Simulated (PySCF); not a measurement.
Lewis adducts of Ga(H)3. Gas-phase values, no solvent. One relaxed conformer stands for each flexible species; it need not be the lowest. Strings in code marks are SMILES. All members: neutral, multiplicity 1. Level: ωB97X-D3(BJ)/def2-TZVP // PBE0-D3(BJ)/def2-SVP (PySCF). Delta-SCF ions had no search for a lower state.  The removal energy is E(N − 1 electrons) − E(N electrons) at the parent's geometry; ε(HOMO) is measured against the vacuum level.

| species | −ε(HOMO) (eV) | vertical ionisation energy (Delta-SCF) (eV) |
|---|---|---|
| [Ga(H)3(pyridine)] | 9.66 | 9.67 |
| [Ga(H)3(NH3)] | 9.99 | 10.18 |
| `S` | 10.00 | 10.48 |
| `N` | 10.38 | withheld |
| [Ga(H)3(H2S)] | 10.40 | 10.53 |
| `[GaH3]` | 11.11 | 11.46 |
| `CC#N` | 11.98 | 12.31 |
| `C#N` | 12.97 | 13.66 |

Problem. Fit vertical ionisation energy (Delta-SCF) = a + b·x to the 7 complete rows by least squares, with x = −ε(HOMO) in eV. Give a, b and the rms residual, and predict the withheld value.

Solution. Means of the 7 rows: x̄ = 10.873, ȳ = 11.184 eV. Σ(x − x̄)² = 8.9159 and Σ(x − x̄)(y − ȳ) = 10.151, so b = 1.139 and a = ȳ − b·x̄ = -1.200 eV. The rms residual is 0.142 eV. At x = 10.38 the line gives 10.62 eV. The run for `N` gave 11.07 eV, so the line is off by 0.45 eV, more than twice the rms residual.

Codes: PySCF.
